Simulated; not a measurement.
Input file:

```yaml
crystal:
  periodic: [false, false, false]
  atoms:
    - {symbol: O, position_ang: [0.000000, -0.840051, 1.630592]}
    - {symbol: Ge, position_ang: [0.000000, 0.254500, 0.376244]}
    - {symbol: Si, position_ang: [0.000000, -0.242609, -1.929541]}
    - {symbol: H, position_ang: [0.000000, 1.753269, 0.767147]}
basis:
  gaussian: {orbitals: cc-pVDZ}
magnetization: {spin_polarized: false, initial_magnetization: 3}
hamiltonian: {xc: {name: PBE0}}
correlation: {method: ccsd_t, electrons: outside_noble_gas}
```

```sh
$ dft run in.yaml --threads 1 --pin off --events-out ev --progress --plain --max-ram 2393MiB
```

**Question.** Roughly how long does this take on 1 thread of Arm Neoverse V1, shared host, and how much host memory?

**Answer.** 16 s wall and 0.21 GiB.

```
685 factors; integrals over basis functions are off by at most 9.5e-4 eV
mean field evaluation 1: about -66432.7682 eV, gradient 5.9e1 eV
mean field evaluation 2: about -66432.8017 eV, gradient 5.9e1 eV
mean field evaluation 4: about -66429.2980 eV, gradient 5.2e1 eV
mean field evaluation 8: about -66441.5689 eV, gradient 2.4e0 eV
mean field evaluation 16: about -66441.5954 eV, gradient 4.0e-2 eV
mean field evaluation 32: about -66441.5773 eV, gradient 3.8e-1 eV
mean field evaluation 64: about -66410.6619 eV, gradient 4.3e1 eV
mean field -66441.59544260 eV, -2441.6835967846 hartree, gradient 1.5e-6 eV, S^2 3.750000; 4 other end points of the search recorded, 0 dependent functions left out
mean field evaluation 96: about -66384.3342 eV, gradient 5.5e0 eV
mean field evaluation 128: about -66379.7703 eV, gradient 1.2e1 eV
mean field evaluation 160: about -66379.7496 eV, gradient 9.1e-1 eV
20 core orbitals not correlated: weight in the atoms' cores, before any rotation towards them, 0.988 or more for the frozen orbitals, at most 0.011 for the correlated occupied ones
reference -66383.15209006 eV, -2439.5358431933 hartree; 9, 6 occupied and 35, 38 virtual orbitals, 685 factors
second order -10.59785774 eV of doubles, -0.55691774 eV of singles
cycle   1  -9.95815370 eV  change   -1.4e-1 eV  update   1.3e-1
cycle   2  -10.44603028 eV  change   -4.9e-1 eV  update   4.8e-2
cycle   3  -10.63526714 eV  change   -1.9e-1 eV  update   2.3e-2
cycle   4  -10.64056806 eV  change   -5.3e-3 eV  update   8.8e-3
cycle   5  -10.64547064 eV  change   -4.9e-3 eV  update   5.5e-3
cycle   6  -10.64479996 eV  change    6.7e-4 eV  update   3.5e-3
cycle   7  -10.64431578 eV  change    4.8e-4 eV  update   2.3e-3
cycle   8  -10.64582167 eV  change   -1.5e-3 eV  update   1.7e-3
cycle   9  -10.64583883 eV  change   -1.7e-5 eV  update   1.1e-3
cycle  10  -10.64610323 eV  change   -2.6e-4 eV  update   6.2e-4
cycle  11  -10.64659401 eV  change   -4.9e-4 eV  update   3.5e-4
cycle  12  -10.64645049 eV  change    1.4e-4 eV  update   2.1e-4
cycle  13  -10.64667053 eV  change   -2.2e-4 eV  update   1.1e-4
cycle  14  -10.64656988 eV  change    1.0e-4 eV  update   5.6e-5
cycle  15  -10.64655407 eV  change    1.6e-5 eV  update   2.1e-5
cycle  16  -10.64656836 eV  change   -1.4e-5 eV  update   1.1e-5
cycle  17  -10.64656666 eV  change    1.7e-6 eV  update   5.7e-6
perturbative correction -0.61538043 eV, -0.0226148138 hartree
WARN: these amplitudes may be one of several solutions (largest doubles amplitude 0.09, level shift 3.62 eV)
Total energy: -66394.41403716 eV, -2439.9497121154 hartree
```
